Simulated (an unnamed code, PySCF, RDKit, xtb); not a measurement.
# C4H12N2: a search for the lowest isomer, part 2 of 3

Given the formula C4H12N2 and nothing else, which arrangement of the atoms is the most stable in the gas at 298.15 K, and what are its properties?

xtb, the unnamed code and PySCF; isolated molecules. The steps go on from the part before.

## Step 7: Harmonic analysis of the finalists

The lowest few in one piece go on as finalists (c044a, c044b drop out). Harmonic vibrations at B3LYP/6-31G* test each finalist and give the zero-point energy and the thermal terms. The first, c509a:

input.yaml

```yaml
crystal:
  periodic: [false, false, false]
  atoms:
    - symbol: C
      position_ang: [-2.376344, -2.325042, -0.196388]
    - symbol: C
      position_ang: [-1.533613, -1.267647, -0.914960]
    - symbol: C
      position_ang: [-0.083291, -1.108544, -0.381992]
    - symbol: C
      position_ang: [0.669136, -0.079039, -1.247299]
    - symbol: "N"
      position_ang: [-0.156118, -0.724272, 1.035822]
    - symbol: N
      position_ang: [0.707444, -2.347258, -0.390528]
    - symbol: H
      position_ang: [-2.418538, -2.123780, 0.877985]
    - symbol: H
      position_ang: [-1.960743, -3.330751, -0.333607]
    - symbol: H
      position_ang: [-3.399044, -2.339716, -0.589720]
    - symbol: H
      position_ang: [-1.477837, -1.500664, -1.987663]
    - symbol: H
      position_ang: [-2.038363, -0.292451, -0.845562]
    - symbol: H
      position_ang: [1.687395, 0.055237, -0.867337]
    - symbol: H
      position_ang: [0.738270, -0.401646, -2.294668]
    - symbol: H
      position_ang: [0.155211, 0.889581, -1.232876]
    - symbol: H
      position_ang: [-0.599702, 0.189201, 1.123651]
    - symbol: H
      position_ang: [0.795972, -0.630806, 1.388595]
    - symbol: H
      position_ang: [0.238981, -3.040766, 0.190589]
    - symbol: H
      position_ang: [0.752312, -2.725778, -1.335640]
basis:
  gaussian: {orbitals: 6-31G_st_-spherical.json}
phonons: {}
magnetization: {spin_polarized: false}
scf: {lower_state_search: "off"}
hamiltonian: {xc: {name: B3LYP}}
```

The basis set 6-31G* is read from a file made from the Basis Set Exchange's data (not shown).

Command:

```console
$ dft run input.yaml --threads 2 --pin off --max-ram 4350MiB --events-out events.jsonl --progress --plain --runs-dir runs
```

The program printed (excerpt; [...] marks lines left out):

```text
Warning: RAYON_NUM_THREADS=2 ignored (pool sized by the plan → 2); use --threads N
Functional definition: B3LYP
  name "B3LYP"
[...]
1397 factors; integrals over basis functions are off by at most 3.9e-4 eV
[...]
mean field -7323.79495830 eV, -269.1445004709 hartree, gradient 1.8e-6 eV, S^2 0.000000; 0 other end points of the search recorded, 0 dependent functions left out
[...]
Atom 15 at     0.795972    -0.630806     1.388595 Å, force    -0.000295    -0.000478     0.000617 eV/Å
Atom 16 at     0.238981    -3.040766     0.190589 Å, force     0.000360     0.000382     0.000185 eV/Å
Atom 17 at     0.752312    -2.725778    -1.335640 Å, force     0.000035     0.000853     0.000333 eV/Å
Dipole moment:    -0.088020     0.130685    -0.187865 e Å
[...]
Checks for a lower state left out: stability, starts, cluster_reference, orbital_swaps, neighbouring_geometries, increment
```

Wall time 15 min (2 threads of AMD EPYC (Zen 3), shared host); peak memory 0.26 GiB.

## Step 8: Thermal terms of the finalists

At 298.15 K and 1 atm, ideal gas, rigid rotor and harmonic oscillator:

```
label        SMILES     spin  point group  lowest mode (cm⁻¹)  zero-point (kcal/mol)  G − E (kcal/mol)
c509a    CCC(C)(N)N  singlet           C1                 111                  104.9              85.2
c509b    CCC(C)(N)N  singlet           C1                 106                  104.9              85.1
c720b      CCCC(N)N  singlet           C1                  84                  105.4              85.0
c352a  CCN[C@H](C)N  singlet           C1                  75                  105.2              84.8
```

Chiral structures get −RT ln 2 for their mirror image.

## Step 9: The final energy

Single points at CCSD(T)/def2-SVP + MP2/def2-TZVPP - MP2/def2-SVP on the refined geometries decide the order.

c509a, CCSD(T)/def2-SVP:

input.yaml

```yaml
crystal:
  periodic: [false, false, false]
  atoms:
    - {symbol: C, position_ang: [-2.376344, -2.325042, -0.196388]}
    - {symbol: C, position_ang: [-1.533613, -1.267647, -0.914960]}
    - {symbol: C, position_ang: [-0.083291, -1.108544, -0.381992]}
    - {symbol: C, position_ang: [0.669136, -0.079039, -1.247299]}
    - {symbol: "N", position_ang: [-0.156118, -0.724272, 1.035822]}
    - {symbol: "N", position_ang: [0.707444, -2.347258, -0.390528]}
    - {symbol: H, position_ang: [-2.418538, -2.123780, 0.877985]}
    - {symbol: H, position_ang: [-1.960743, -3.330751, -0.333607]}
    - {symbol: H, position_ang: [-3.399044, -2.339716, -0.589720]}
    - {symbol: H, position_ang: [-1.477837, -1.500664, -1.987663]}
    - {symbol: H, position_ang: [-2.038363, -0.292451, -0.845562]}
    - {symbol: H, position_ang: [1.687395, 0.055237, -0.867337]}
    - {symbol: H, position_ang: [0.738270, -0.401646, -2.294668]}
    - {symbol: H, position_ang: [0.155211, 0.889581, -1.232876]}
    - {symbol: H, position_ang: [-0.599702, 0.189201, 1.123651]}
    - {symbol: H, position_ang: [0.795972, -0.630806, 1.388595]}
    - {symbol: H, position_ang: [0.238981, -3.040766, 0.190589]}
    - {symbol: H, position_ang: [0.752312, -2.725778, -1.335640]}
basis:
  gaussian:
    orbitals: def2-SVP
correlation:
  method: ccsd_t
  frozen_orbitals: {H: 0, "N": 1, C: 1}
```

Command:

```console
$ dft run input.yaml --threads 2 --pin off --max-ram 4350MiB --events-out events.jsonl --progress --plain --runs-dir runs
```

The program printed (excerpt; [...] marks lines left out):

```text
Warning: RAYON_NUM_THREADS=2 ignored (pool sized by the plan → 2); use --threads N
Functional definition: HF
  name "HF"
[...]
1496 factors; integrals over basis functions are off by at most 1.5e-3 eV
[...]
mean field -7269.80023658 eV, -267.1602310467 hartree, gradient 2.4e-6 eV, S^2 0.000000; 0 other end points of the search recorded, 0 dependent functions left out
6 core orbitals not correlated: weight in the atoms' cores, before any rotation towards them, 1.000 or more for the frozen orbitals, at most 0.000 for the correlated occupied ones
reference -7269.80023658 eV, -267.1602310467 hartree; 19, 19 occupied and 119, 119 virtual orbitals, 1496 factors
second order -25.28781809 eV of doubles, -0.00000000 eV of singles
cycle   1  -26.50053102 eV  change    -1.2e0 eV  update   9.5e-2
[...]
cycle   8  -27.25016805 eV  change    1.9e-5 eV  update   4.4e-5
perturbative correction -0.80684034 eV, -0.0296508357 hartree
Total energy: -7297.85724497 eV, -268.1913070872 hartree
```

Wall time 1.9 min (2 threads of AMD EPYC (Zen 3), shared host); peak memory 1.3 GiB.

## Step 10: c509a at MP2/def2-TZVPP

input.yaml: that of step 9 with these lines changed.

```diff
@@ -7,4 +7,4 @@
     - {symbol: C, position_ang: [0.669136, -0.079039, -1.247299]}
-    - {symbol: "N", position_ang: [-0.156118, -0.724272, 1.035822]}
-    - {symbol: "N", position_ang: [0.707444, -2.347258, -0.390528]}
+    - {symbol: N, position_ang: [-0.156118, -0.724272, 1.035822]}
+    - {symbol: N, position_ang: [0.707444, -2.347258, -0.390528]}
     - {symbol: H, position_ang: [-2.418538, -2.123780, 0.877985]}
@@ -22,6 +22,3 @@
 basis:
-  gaussian:
-    orbitals: def2-SVP
-correlation:
-  method: ccsd_t
-  frozen_orbitals: {H: 0, "N": 1, C: 1}
+  gaussian: {orbitals: def2-TZVPP}
+correlation: {method: mp2, frozen_orbitals: {H: 0, "N": 1, C: 1}}
```

Command:

```console
$ dft run input.yaml --threads 2 --pin off --max-ram 4350MiB --events-out events.jsonl --progress --plain --runs-dir runs
```

The program printed (excerpt; [...] marks lines left out):

```text
Warning: RAYON_NUM_THREADS=2 ignored (pool sized by the plan → 2); use --threads N
[... 2 set-up lines as earlier in the session ...]
[...]
2064 factors; integrals over basis functions are off by at most 1.1e-3 eV
[...]
mean field -7277.96133649 eV, -267.4601459367 hartree, gradient 9.8e-6 eV, S^2 0.000000; 0 other end points of the search recorded, 0 dependent functions left out
6 core orbitals not correlated: weight in the atoms' cores, before any rotation towards them, 1.000 or more for the frozen orbitals, at most 0.000 for the correlated occupied ones
reference -7277.96133649 eV, -267.4601459367 hartree; 19, 19 occupied and 329, 329 virtual orbitals, 2064 factors
second order -31.09050807 eV of doubles, -0.00000000 eV of singles
Total energy: -7309.05184457 eV, -268.6027010346 hartree
```

Wall time 37 s (2 threads of AMD EPYC (Zen 3), shared host); peak memory 1.3 GiB.

## Step 11: c509b at CCSD(T)/def2-SVP

input.yaml

```yaml
crystal:
  periodic: [false, false, false]
  atoms:
    - {symbol: C, position_ang: [-1.432559, 0.992342, 1.953302]}
    - {symbol: C, position_ang: [-1.674097, 0.396348, 0.563861]}
    - {symbol: C, position_ang: [-0.408831, -0.053257, -0.201934]}
    - {symbol: C, position_ang: [0.570358, 1.106217, -0.430087]}
    - {symbol: N, position_ang: [0.284097, -1.069066, 0.615166]}
    - {symbol: N, position_ang: [-0.865619, -0.501926, -1.533160]}
    - {symbol: H, position_ang: [-0.890784, 1.943063, 1.896098]}
    - {symbol: H, position_ang: [-0.845886, 0.308633, 2.573706]}
    - {symbol: H, position_ang: [-2.386131, 1.189525, 2.456706]}
    - {symbol: H, position_ang: [-2.332992, -0.481642, 0.660442]}
    - {symbol: H, position_ang: [-2.210429, 1.108600, -0.073208]}
    - {symbol: H, position_ang: [0.965861, 1.477701, 0.518238]}
    - {symbol: H, position_ang: [0.076886, 1.922092, -0.965714]}
    - {symbol: H, position_ang: [1.421657, 0.772860, -1.039384]}
    - {symbol: H, position_ang: [-0.313215, -1.890761, 0.713645]}
    - {symbol: H, position_ang: [1.124690, -1.383435, 0.129948]}
    - {symbol: H, position_ang: [-0.070070, -0.859201, -2.063310]}
    - {symbol: H, position_ang: [-1.510629, -1.285649, -1.425267]}
basis:
  gaussian:
    orbitals: def2-SVP
correlation:
  method: ccsd_t
  frozen_orbitals: {H: 0, "N": 1, C: 1}
```

Command:

```console
$ dft run input.yaml --threads 2 --pin off --max-ram 4350MiB --events-out events.jsonl --progress --plain --runs-dir runs
```

The program printed (excerpt; [...] marks lines left out):

```text
Warning: RAYON_NUM_THREADS=2 ignored (pool sized by the plan → 2); use --threads N
[... 2 set-up lines as earlier in the session ...]
[...]
1495 factors; integrals over basis functions are off by at most 1.3e-3 eV
[...]
mean field -7269.79487137 eV, -267.1600338789 hartree, gradient 1.6e-6 eV, S^2 0.000000; 0 other end points of the search recorded, 0 dependent functions left out
6 core orbitals not correlated: weight in the atoms' cores, before any rotation towards them, 1.000 or more for the frozen orbitals, at most 0.000 for the correlated occupied ones
reference -7269.79487137 eV, -267.1600338789 hartree; 19, 19 occupied and 119, 119 virtual orbitals, 1495 factors
second order -25.29857019 eV of doubles, -0.00000000 eV of singles
cycle   1  -26.50607226 eV  change    -1.2e0 eV  update   9.5e-2
[...]
cycle   8  -27.25711078 eV  change    1.4e-5 eV  update   3.5e-5
perturbative correction -0.80760707 eV, -0.0296790124 hartree
Total energy: -7297.85958922 eV, -268.1913932370 hartree
```

It took 2 min on 2 threads of AMD EPYC (Zen 3), shared host; peak memory 1.3 GiB.

## Step 12: The ranking

Energies in kcal/mol from c509b; G adds the thermal terms to the CCSD(T)/def2-SVP + MP2/def2-TZVPP - MP2/def2-SVP energy. The columns left of the relaxed level are at the tight-binding geometries.

```
label        SMILES     spin  GFN2-xTB  HF/STO-3G  r2SCAN-D4/def2-SVP  B3LYP/6-31G*  HF/def2-SVP  MP2/def2-SVP  CCSD(T)/def2-SVP + MP2/def2-TZVPP - MP2/def2-SVP    G  share at equilibrium     T1
c509b    CCC(C)(N)N  singlet       0.0        0.0                 0.0           0.0          0.0           0.0                                               0.0  0.0                51.9 %  0.008
c509a    CCC(C)(N)N  singlet       0.8        0.3                -0.1          -0.4         -0.1           0.1                                              -0.1  0.0                47.9 %  0.008
c720b      CCCC(N)N  singlet       2.1        0.5                 3.4           1.0          1.2           4.5                                               3.6  3.6                 0.1 %  0.008
c352a  CCN[C@H](C)N  singlet       0.5        1.2                 7.7           3.3          5.0           9.7                                               8.7  8.4               < 0.1 %  0.008
```

Lowest found: c509b, `CCC(C)(N)N`, a singlet of point group C1. Some bond lengths: C1–C2 1.531 Å, C2–C3 1.546 Å, C3–C4 1.535 Å, C3–N5 1.476 Å, C3–N6 1.477 Å, C1–H7 1.096 Å, C1–H8 1.094 Å, C1–H9 1.096 Å, C2–H10 1.102 Å, C2–H11 1.096 Å, C4–H12 1.093 Å, C4–H13 1.094 Å, C4–H14 1.099 Å, N5–H15 1.021 Å, N5–H16 1.020 Å, N6–H17 1.021 Å. Some angles: C1–C2–C3 115.7°, C2–C3–C4 112.1°, C2–C3–N5 108.1°, C2–C3–N6 106.4°, C4–C3–N5 107.6°, C4–C3–N6 107.0°, N5–C3–N6 115.8°, C1–C2–H10 109.0°, C1–C2–H11 110.6°, C3–C2–H10 107.5°.

```xyz
18

C    -1.4326    0.9923    1.9533
C    -1.6741    0.3963    0.5639
C    -0.4088   -0.0533   -0.2019
C     0.5704    1.1062   -0.4301
N     0.2841   -1.0691    0.6152
N    -0.8656   -0.5019   -1.5332
H    -0.8908    1.9431    1.8961
H    -0.8459    0.3086    2.5737
H    -2.3861    1.1895    2.4567
H    -2.3330   -0.4816    0.6604
H    -2.2104    1.1086   -0.0732
H     0.9659    1.4777    0.5182
H     0.0769    1.9221   -0.9657
H     1.4217    0.7729   -1.0394
H    -0.3132   -1.8908    0.7136
H     1.1247   -1.3834    0.1299
H    -0.0701   -0.8592   -2.0633
H    -1.5106   -1.2856   -1.4253
```

## Step 13: Density, orbitals and dipole (PBE0/def2-SVPD)

input.yaml

```yaml
basis:
  gaussian:
    orbitals: def2-SVPD
crystal:
  periodic: [false, false, false]
  atoms:
    - symbol: C
      position_ang: [-1.432559, 0.992342, 1.953302]
    - symbol: C
      position_ang: [-1.674097, 0.396348, 0.563861]
    - symbol: C
      position_ang: [-0.408831, -0.053257, -0.201934]
    - symbol: C
      position_ang: [0.570358, 1.106217, -0.430087]
    - symbol: N
      position_ang: [0.284097, -1.069066, 0.615166]
    - symbol: N
      position_ang: [-0.865619, -0.501926, -1.533160]
    - symbol: H
      position_ang: [-0.890784, 1.943063, 1.896098]
    - symbol: H
      position_ang: [-0.845886, 0.308633, 2.573706]
    - symbol: H
      position_ang: [-2.386131, 1.189525, 2.456706]
    - symbol: H
      position_ang: [-2.332992, -0.481642, 0.660442]
    - symbol: H
      position_ang: [-2.210429, 1.108600, -0.073208]
    - symbol: H
      position_ang: [0.965861, 1.477701, 0.518238]
    - symbol: H
      position_ang: [0.076886, 1.922092, -0.965714]
    - symbol: H
      position_ang: [1.421657, 0.772860, -1.039384]
    - symbol: H
      position_ang: [-0.313215, -1.890761, 0.713645]
    - symbol: H
      position_ang: [1.124690, -1.383435, 0.129948]
    - symbol: H
      position_ang: [-0.070070, -0.859201, -2.063310]
    - symbol: H
      position_ang: [-1.510629, -1.285649, -1.425267]
magnetization:
  spin_polarized: false
hamiltonian:
  xc: {name: PBE0}
output: {forces: true, orbitals: {seedname: orbitals}}
```

Command:

```console
$ dft run input.yaml --threads 2 --pin off --max-ram 4350MiB --events-out events.jsonl --progress --plain --runs-dir runs
```

The program printed (excerpt; [...] marks lines left out):

```text
Warning: RAYON_NUM_THREADS=2 ignored (pool sized by the plan → 2); use --threads N
Functional definition: PBE0
  name "PBE0"
[...]
1794 factors; their error is unknown
[...]
mean field -7310.71740127 eV, -268.6639091144 hartree, gradient 4.5e-5 eV, S^2 0.000000; 0 other end points of the search recorded, 0 dependent functions left out
[...]
reference -7310.71743932 eV, -268.6639105126 hartree; 25, 25 occupied and 191, 191 virtual orbitals, 1794 factors
[...]
Atom 13 at     1.421657     0.772860    -1.039384 Å, force     0.057953    -0.051092    -0.046242 eV/Å
Atom 14 at    -0.313215    -1.890761     0.713645 Å, force     0.087249     0.099035     0.063902 eV/Å
Atom 15 at     1.124690    -1.383435     0.129948 Å, force    -0.064907     0.051019     0.129806 eV/Å
Atom 16 at    -0.070070    -0.859201    -2.063310 Å, force    -0.128514     0.093314     0.002436 eV/Å
Atom 17 at    -1.510629    -1.285649    -1.425267 Å, force     0.027059     0.136650    -0.067985 eV/Å
Dipole moment:     0.060251    -0.292732    -0.097620 e Å
```

Wall time 29 s (2 threads of AMD EPYC (Zen 3), shared host); peak memory 0.69 GiB.

[end of part 2 of 3]
